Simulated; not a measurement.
Spin states of [ethylamine]+, started from a rough parent molecule geometry. Each multiplicity (2, 4) was relaxed separately from this start (or a copy with other small noise):

```xyz
10

C      1.0439     0.4932     0.0285
C     -0.0879    -0.5178    -0.1761
N     -1.3667     0.1362    -0.0286
H      1.9654    -0.0355    -0.1545
H      0.9667     1.2587    -0.7709
H      1.0192     0.9345     0.9234
H      0.0291    -1.3386     0.6077
H     -0.0121    -1.0096    -1.1550
H     -2.1414    -0.5268    -0.1291
H     -1.4163     0.6057     0.8546
```

Charge 1. Energies are electronic, without zero-point terms. Only these multiplicities were tried. The multiplicity alone is fixed; the spatial state is the one that the search reached.

Results with PBE0/def2-TZVP (unrestricted):

```csv
state,ΔE (kcal/mol),<S²>,point group,bonding,Hessian
doublet,0.0,0.76,Cs,same bonds,minimum
quartet,119.8,3.76,C1,"complex of C2H6N + H (closest contact H···H 2.6 Å, total charge +1)",minimum of the loosely bound pieces
```

- doublet: Bond lengths (Å): C1–C2 1.504, C1–H4 1.090, C1–H5 1.092, C1–H6 1.092, C2–N3 1.406, C2–H7 1.112, C2–H8 1.112, N3–H9 1.019 (the first ones only); angles (°): C2–C1–H4 109.1, C2–C1–H5 111.4, C2–C1–H6 111.4, H4–C1–H5 107.8, H4–C1–H6 107.8, H5–C1–H6 109.3, C1–C2–N3 115.2, C1–C2–H7 113.5 (the first ones only).
- quartet: Distances (Å): C1–C2 1.558, C1–H4 1.092, C1–H5 1.088, C1–H6 1.089, C2–N3 1.362, C2–H7 1.108, C2–H8 1.107, N3–H10 1.024; angles (°): C2–C1–H4 104.9, C2–C1–H5 110.8, C2–C1–H6 110.8, H4–C1–H5 109.6, H4–C1–H6 109.6, H5–C1–H6 111.0, C1–C2–N3 111.1, C1–C2–H7 111.6 (the first ones only); closest contact between the pieces: H8···H9 2.56.

quartet: Which piece holds the charge and spin is not read from the run.
quartet: Distances between the pieces and their soft modes are only loosely converged.
